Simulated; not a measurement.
`CC(C)S` + F• → `CC(C)[S]`• + H–F  (hydrogen abstraction from the S–H bond)

Calculated with an electronic-structure code (gas phase, PBE0-D4/def2-TZVP geometries, no zero-point term in ΔE). CCSD(T)/CBS is the MP2 limit (def2-TZVPP, def2-QZVPP) plus CCSD(T) − MP2 in def2-TZVPP, frozen cores. This one scheme is used for every species, atoms too. Functionals use def2-TZVPP. No spin–orbit coupling; open shells (•) take unrestricted orbitals. Spin–orbit coupling would lower the free atoms: a little for F. Each species was taken in one conformer, which may not be the lowest.

```csv
species,ωB97X-V energy (Eh)
`CC(C)S`,-517.29441
F•,-99.73415
`CC(C)[S]`•,-516.64759
H–F,-100.45411
```

Task: Work out ΔE.

Result: ΔE = (-516.64759) + (-100.45411) − (-517.29441) − (-99.73415) = -0.07314 Eh = -45.9 kcal/mol. CCSD(T)/CBS gives -48.8 kcal/mol.

Largest T1 diagnostic among the species: 0.011.

At CCSD(T), def2-SVP lies +7.6 kcal/mol from the extrapolated value and def2-TZVPP +2.2 kcal/mol. In def2-TZVPP, CCSD(T) changes the Hartree–Fock value by −16.6 kcal/mol (the triples alone add −0.7 kcal/mol) and MP2 changes it by −21.1 kcal/mol.

Wall times of runs on species here (2 to 12 atoms): CCSD(T)/def2-QZVPP single point, 0.75 s on 2 threads; PBE0-D4/def2-TZVP vibrational analysis (3 runs), 1.2 s to 2.8 min each on 2 to 4 threads. The processor was Arm Neoverse V1 (where recorded). Some hosts were shared with other jobs. The program was a development build.
